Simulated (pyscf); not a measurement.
Elementary routes open to Cl–SiH(Cl)–Cl (SMILES Cl[SiH](Cl)Cl) + SiH₂ (SMILES [SiH2]) [singlet] in the gas phase (singlet surface):
A. Cl–SiH₂–Cl (SMILES Cl[SiH2]Cl) + :HSi–Cl (SMILES [SiH]Cl) [singlet] (Cl–Si, Cl–Si broken; Cl–Si, Cl–Si formed)
B. Cl–SiH₂–SiH(Cl)–Cl (SMILES Cl[SiH2][SiH](Cl)Cl) (Cl–Si broken; Si–Si, Cl–Si formed)

Optimised with ωB97X-D3(BJ)/def2-SVP in PySCF.

Rank the routes by free-energy barrier at 1200 K, lowest first, for ωB97M-D3(BJ)/def2-TZVP energies (ideal gas, 1 atm, RRHO with modes under 100 cm⁻¹ raised to 100, one conformer, R ln 2 for chiral ones without a mode under 150 cm⁻¹).

B, A (3.81 eV)

Route B is the fastest of these by far: its saddle lies below the separated reactants in electronic energy, so its free-energy barrier comes mainly from the entropy lost when the two molecules join. Route A is also downhill at 1200 K (ΔG = -0.53 eV), but its barrier is much higher. At 298 K B is still the fastest. A: On the reactant side the descent ends in a bound adduct (not fully relaxed), 0.43 eV under the separated species and 2.37 eV under the saddle at ωB97X-D3(BJ)/def2-TZVP. On the product side the descent ends in a bound adduct, 0.36 eV under the separated species and 2.69 eV under the saddle at ωB97X-D3(BJ)/def2-TZVP. B: On the reactant side the descent ends in a bound adduct, 0.43 eV under the separated species and 0.11 eV under the saddle at ωB97X-D3(BJ)/def2-TZVP. Only these routes are compared; each barrier is that of the saddle found, and lower ones may exist. A restricted solution here is unstable towards spin polarisation, so biradical character is likely and single-reference numbers are less safe.
